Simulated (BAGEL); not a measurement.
# A workflow on C4H11N (tert-butylamine)

Aim: a single-point energy (HF/def2-SV(P)), then the energy (NEVPT2(2,2)/def2-SV(P)), then the energy (CASPT2(2,2)/def2-SV(P)) of C4H11N (tert-butylamine). 

The results are computed with BAGEL 1.2.2.

**1. The molecule**

C4H11N has 16 atoms, charge 0, and is taken as a singlet. SMILES: `CC(C)(C)N`. The C1–C2 distance was set to 3.503 Å, away from the relaxed value. At this shape a bond of the SMILES string is far longer than usual.

Bond lengths: C2–C3 1.523 Å, C2–C4 1.530 Å, C2–N5 1.464 Å, C1–H6 1.092 Å, C1–H7 1.094 Å, C1–H8 1.092 Å, C3–H9 1.094 Å, C3–H10 1.092 Å, C3–H11 1.092 Å, C4–H12 1.094 Å, C4–H13 1.094 Å, C4–H14 1.094 Å, N5–H15 1.014 Å, N5–H16 1.014 Å. Some angles: C3–C2–C4 109.8°, C3–C2–N5 107.4°, C4–C2–N5 112.4°, C2–C3–H9 110.8°, C2–C3–H10 110.3°, C2–C3–H11 111.0°, C2–C4–H12 110.6°, C2–C4–H13 111.7°, C2–C4–H14 110.6°, C2–N5–H15 110.0°.

**2. A single-point energy at HF/def2-SV(P) (density fitting with svp-jkfit) (run 1)**

Contents of input.json:

```json
{ "bagel" : [

{
  "title" : "molecule",
  "basis" : "def2-sv_p_.json",
  "df_basis" : "svp-jkfit",
  "geometry" : [
    { "atom" : "C", "xyz" : [ -0.89277276,  2.62228791, -5.98045028 ] },
    { "atom" : "C", "xyz" : [ -0.11432843,  0.18481521,  0.12453295 ] },
    { "atom" : "C", "xyz" : [  2.56114582,  0.69711997,  1.05276642 ] },
    { "atom" : "C", "xyz" : [ -0.61567277, -2.66205719,  0.11111590 ] },
    { "atom" : "N", "xyz" : [ -1.84701831,  1.55354385,  1.79127139 ] },
    { "atom" : "H", "xyz" : [ -0.53599247,  4.65393246, -5.99084378 ] },
    { "atom" : "H", "xyz" : [ -2.82123827,  2.30519186, -6.65640532 ] },
    { "atom" : "H", "xyz" : [  0.39809915,  1.71276272, -7.31006158 ] },
    { "atom" : "H", "xyz" : [  2.81966035, -0.01795240,  2.97594070 ] },
    { "atom" : "H", "xyz" : [  2.93795721,  2.72517404,  1.06712834 ] },
    { "atom" : "H", "xyz" : [  3.95387397, -0.23016864, -0.15646932 ] },
    { "atom" : "H", "xyz" : [ -0.40194475, -3.44837223,  2.01104654 ] },
    { "atom" : "H", "xyz" : [  0.69069490, -3.66266717, -1.14007177 ] },
    { "atom" : "H", "xyz" : [ -2.53979191, -3.05984454, -0.53176893 ] },
    { "atom" : "H", "xyz" : [ -1.69376153,  0.89006100,  3.58292073 ] },
    { "atom" : "H", "xyz" : [ -3.65907670,  1.24721924,  1.24703027 ] }
  ]
},
{
  "title" : "hf",
  "charge" : 0
},
{
  "title" : "print",
  "file" : "orbitals.molden",
  "orbitals" : true
}

]}
```

The basis set def2-SV(P) is read from a file made from the Basis Set Exchange's data (not shown).

Launch:

```sh
$ BAGEL_NUM_THREADS=1 BAGEL input.json > input.out
```

Output:

```text
* using 1 threads per process

  ===============================================================
  ===============================================================

  *** Geometry ***

  { "atom" : "C", "xyz" : [     -0.892773,      2.622288,     -5.980450 ] },
  { "atom" : "C", "xyz" : [     -0.114328,      0.184815,      0.124533 ] },
  { "atom" : "C", "xyz" : [      2.561146,      0.697120,      1.052766 ] },
  { "atom" : "C", "xyz" : [     -0.615673,     -2.662057,      0.111116 ] },
  { "atom" : "N", "xyz" : [     -1.847018,      1.553544,      1.791271 ] },
  { "atom" : "H", "xyz" : [     -0.535992,      4.653932,     -5.990844 ] },
[... 8 lines of this table left out ...]
  { "atom" : "H", "xyz" : [     -1.693762,      0.890061,      3.582921 ] },
  { "atom" : "H", "xyz" : [     -3.659077,      1.247219,      1.247030 ] },

  Number of auxiliary basis functions:      575

  Since a DF basis is specified, we compute 2- and 3-index integrals:
    o Being stored without compression. Storage requirement is 0.039 GB

  Number of basis functions:       92
  Number of electrons      :       42

    * METHOD: MOLECULE                             0.37

  *** RHF ***

  === Nuclear Repulsion ===
   172.9151641592

      * DIIS with orbital gradients will be used.

  === RHF iteration (def2-sv_p_.json) ===
      0       -211.51301340          0.01831445           0.09
      1       -211.55843729          0.01917469           0.09
      2       -211.84834670          0.00594600           0.09
      3       -211.87983043          0.00162350           0.09
      4       -211.88246982          0.00055031           0.09
      5       -211.88269840          0.00030110           0.09
[... 7 lines of this table left out ...]
     13       -211.88278687          0.00000002           0.11
     14       -211.88278687          0.00000001           0.10
    * SCF iteration converged.

    * Permanent dipole moment:
           (    0.054239,     0.873025,    -0.874275) a.u.

    * METHOD: HF                                   1.69

    * METHOD: PRINT                                0.02

  ===============================================================
```

It took 2.2 s on 1 thread of Arm Neoverse V1, shared host; peak memory 0.15 GiB.

**3. A single-point energy at NEVPT2(2,2)/def2-SV(P) (density fitting with svp-jkfit) (run 2)**

Contents of calc.json:

```json
{ "bagel" : [

{
  "title" : "molecule",
  "basis" : "def2-sv_p_.json",
  "df_basis" : "svp-jkfit",
  "angstrom" : false,
  "geometry" : [
    { "atom" : "C", "xyz" : [ -0.89277276,  2.62228791, -5.98045028 ] },
    { "atom" : "C", "xyz" : [ -0.11432843,  0.18481521,  0.12453295 ] },
    { "atom" : "C", "xyz" : [  2.56114582,  0.69711997,  1.05276642 ] },
    { "atom" : "C", "xyz" : [ -0.61567277, -2.66205719,  0.11111590 ] },
    { "atom" : "N", "xyz" : [ -1.84701831,  1.55354385,  1.79127139 ] },
    { "atom" : "H", "xyz" : [ -0.53599247,  4.65393246, -5.99084378 ] },
    { "atom" : "H", "xyz" : [ -2.82123827,  2.30519186, -6.65640532 ] },
    { "atom" : "H", "xyz" : [  0.39809915,  1.71276272, -7.31006158 ] },
    { "atom" : "H", "xyz" : [  2.81966035, -0.01795240,  2.97594070 ] },
    { "atom" : "H", "xyz" : [  2.93795721,  2.72517404,  1.06712834 ] },
    { "atom" : "H", "xyz" : [  3.95387397, -0.23016864, -0.15646932 ] },
    { "atom" : "H", "xyz" : [ -0.40194475, -3.44837223,  2.01104654 ] },
    { "atom" : "H", "xyz" : [  0.69069490, -3.66266717, -1.14007177 ] },
    { "atom" : "H", "xyz" : [ -2.53979191, -3.05984454, -0.53176893 ] },
    { "atom" : "H", "xyz" : [ -1.69376153,  0.89006100,  3.58292073 ] },
    { "atom" : "H", "xyz" : [ -3.65907670,  1.24721924,  1.24703027 ] }
  ]
},
{
  "title" : "hf"
},
{
  "title" : "nevpt2",
  "nstate" : 1,
  "nact" : 2,
  "nclosed" : 20,
  "active" : [21, 22],
  "maxiter" : 200,
  "natocc" : true,
  "ncore" : 5
},
{
  "title" : "print",
  "file" : "orbitals.molden",
  "orbitals" : true
}

]}
```

The basis set def2-SV(P) is read from a file made from the Basis Set Exchange's data (not shown).

Launch:

```sh
$ BAGEL_NUM_THREADS=1 BAGEL calc.json > calc.out
```

Output:

```text
* using 1 threads per process

  ===============================================================
  ===============================================================

  *** Geometry ***

  { "atom" : "C", "xyz" : [     -0.892773,      2.622288,     -5.980450 ] },
  { "atom" : "C", "xyz" : [     -0.114328,      0.184815,      0.124533 ] },
  { "atom" : "C", "xyz" : [      2.561146,      0.697120,      1.052766 ] },
[... 12 lines of this table left out ...]
  { "atom" : "H", "xyz" : [     -3.659077,      1.247219,      1.247030 ] },

  Number of auxiliary basis functions:      575

  Since a DF basis is specified, we compute 2- and 3-index integrals:
    o Being stored without compression. Storage requirement is 0.039 GB

[... 18 lines left out ...]
    * SCF iteration converged.
[... 1 line left out ...]
    * Permanent dipole moment:
[... 28 lines left out ...]
    * Second-order optimization converged. *

     guess   0:   closed 1.                   open ..

  === FCI iteration ===

      0  0      -211.86007383     9.84e-02      0.00
      1  0      -212.00557051     1.16e-02      0.00
      2  0 *    -212.00694314     4.59e-16      0.00

     * ci vector, state   0, <S^2> = 0.0000
       2.     0.8004558050
       .2    -0.5993917786

  === DF-NEVPT2 calculation ===

    * 3-index integral transformation done
    * assembly done

      NEVPT2 correlation energy:   -0.6343269465      0.33

          (+0)     -0.5518711300
          (+0)'    -0.0115783071
          (+1)     -0.0165620330
          (+1)'    -0.0000000000
          (+2)     -0.0000934387
          (-1)     -0.0540150887
          (-1)'     0.0000000000
          (-2)     -0.0002069492

      NEVPT2 total energy:       -212.6412700824

    * METHOD: NEVPT2                               5.44

    * METHOD: PRINT                                0.02

  ===============================================================
```

Wall time 7.8 s (1 thread of Arm Neoverse V1, shared host); peak memory 0.15 GiB.

**4. The energy at CASPT2(2,2)/def2-SV(P) (density fitting with svp-jkfit) (run 3)**

Contents of calc.json:

```json
{ "bagel": [

{
  "title": "molecule",
  "basis": "def2-sv_p_.json",
  "df_basis": "svp-jkfit",
  "angstrom": "false",
  "geometry": [
    { "atom": "C", "xyz": [    -0.89277276,     2.62228791,    -5.98045028 ] },
    { "atom": "C", "xyz": [    -0.11432843,     0.18481521,     0.12453295 ] },
    { "atom": "C", "xyz": [     2.56114582,     0.69711997,     1.05276642 ] },
    { "atom": "C", "xyz": [    -0.61567277,    -2.66205719,     0.11111590 ] },
    { "atom": "N", "xyz": [    -1.84701831,     1.55354385,     1.79127139 ] },
    { "atom": "H", "xyz": [    -0.53599247,     4.65393246,    -5.99084378 ] },
    { "atom": "H", "xyz": [    -2.82123827,     2.30519186,    -6.65640532 ] },
    { "atom": "H", "xyz": [     0.39809915,     1.71276272,    -7.31006158 ] },
    { "atom": "H", "xyz": [     2.81966035,    -0.01795240,     2.97594070 ] },
    { "atom": "H", "xyz": [     2.93795721,     2.72517404,     1.06712834 ] },
    { "atom": "H", "xyz": [     3.95387397,    -0.23016864,    -0.15646932 ] },
    { "atom": "H", "xyz": [    -0.40194475,    -3.44837223,     2.01104654 ] },
    { "atom": "H", "xyz": [     0.69069490,    -3.66266717,    -1.14007177 ] },
    { "atom": "H", "xyz": [    -2.53979191,    -3.05984454,    -0.53176893 ] },
    { "atom": "H", "xyz": [    -1.69376153,     0.89006100,     3.58292073 ] },
    { "atom": "H", "xyz": [    -3.65907670,     1.24721924,     1.24703027 ] }
  ]
},

{ "title": "hf" },

{ "title": "casscf", "nstate": 1, "nact": 2, "nclosed": 20, "active": [21, 22], "maxiter": 200, "natocc": "true" },

{ "title": "print", "file": "orbitals.molden", "orbitals": "true" },

{ "title": "smith", "method": "caspt2", "ms": "true", "xms": "true", "sssr": "true", "shift": 0.2, "shift_imag": "true", "ncore": 5 }

]}
```

The basis set def2-SV(P) is read from a file made from the Basis Set Exchange's data (not shown).

Launch:

```sh
$ BAGEL_NUM_THREADS=1 BAGEL calc.json > calc.out
```

Output:

```text
* using 1 threads per process

  ===============================================================
  ===============================================================

  *** Geometry ***

  { "atom" : "C", "xyz" : [     -0.892773,      2.622288,     -5.980450 ] },
  { "atom" : "C", "xyz" : [     -0.114328,      0.184815,      0.124533 ] },
  { "atom" : "C", "xyz" : [      2.561146,      0.697120,      1.052766 ] },
[... 12 lines of this table left out ...]
  { "atom" : "H", "xyz" : [     -3.659077,      1.247219,      1.247030 ] },

  Number of auxiliary basis functions:      575

  Since a DF basis is specified, we compute 2- and 3-index integrals:
    o Being stored without compression. Storage requirement is 0.039 GB

[... 18 lines left out ...]
    * SCF iteration converged.
[... 1 line left out ...]
    * Permanent dipole moment:
[... 27 lines left out ...]
    * Second-order optimization converged. *
[... 9 lines left out ...]
     * ci vector, state   0, <S^2> = 0.0000
[... 16 lines left out ...]
    * Zeroth order energy : state  0       -0.2707639201
[... 4 lines left out ...]
       #      aibj      arbs      arbi      airj      risj      airs      arst      rist         Etot      error   time
[... 2 lines left out ...]
       0  -0.54955  -0.00029  -0.05944  -0.01856  -0.00015  -0.01188   0.00000  -0.00000   -0.6398717  0.0004866   0.16
       1  -0.54958  -0.00029  -0.05950  -0.01857  -0.00015  -0.01198  -0.00000  -0.00000   -0.6400705  0.0000554   0.14
       2  -0.54958  -0.00029  -0.05950  -0.01857  -0.00015  -0.01198  -0.00000  -0.00000   -0.6400732  0.0000066   0.14
       3  -0.54958  -0.00029  -0.05950  -0.01857  -0.00015  -0.01198  -0.00000  -0.00000   -0.6400733  0.0000009   0.15

      ------------------------------------------------------------------------------------------------------------------

    * CASPT2 energy : state  0     -212.6504233507
        w/o shift correction       -212.6470164258
        reference weight              0.8212809053

    * METHOD: SMITH                                1.02

  ===============================================================
```

Run time: 8.4 s. Hardware: 1 thread of Arm Neoverse V1, shared host; peak memory 0.3 GiB.

**5. Summary of results**

| quantity | value |
| --- | --- |
| run 1, HF/def2-SV(P): total energy | -211.88279 Eh |
| run 1, HF/def2-SV(P): dipole moment | 3.14 D |
| run 1, HF/def2-SV(P): HOMO energy | -6.38 eV |
| run 1, HF/def2-SV(P): LUMO energy | -0.01 eV |
| run 1, HF/def2-SV(P): HOMO–LUMO gap | 6.36 eV |
| run 2, NEVPT2(2,2)/def2-SV(P): total energy | -212.64127 Eh |
| run 3, CASPT2(2,2)/def2-SV(P): total energy | -212.65042 Eh |

**Reading.** One bond (run 1, HF/def2-SV(P)) is far stretched, which a spin-restricted single reference describes badly; a broken-symmetry solution may lie lower.
